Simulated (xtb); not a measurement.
xtb input (GFN2-xTB):

```bash
xtb mol.xyz --gfn 2 --sp --chrg -1 --uhf 0
```
mol.xyz:
```
4

Si    -0.00208985     0.00098185     0.08026338
H      0.00076796     1.40657062    -0.39205880
H      1.23601882    -0.70198617    -0.33410250
H     -1.20752894    -0.71833034    -0.39752608
```

From its output:

```
[ERROR] Program stopped due to fatal error
-3- Single point calculation terminated
-2- xtb_calculator_singlepoint: Electronic structure method terminated
-1- scf: Self consistent charge iterator did not converge
########################################################################
```

Convergence was not reached.
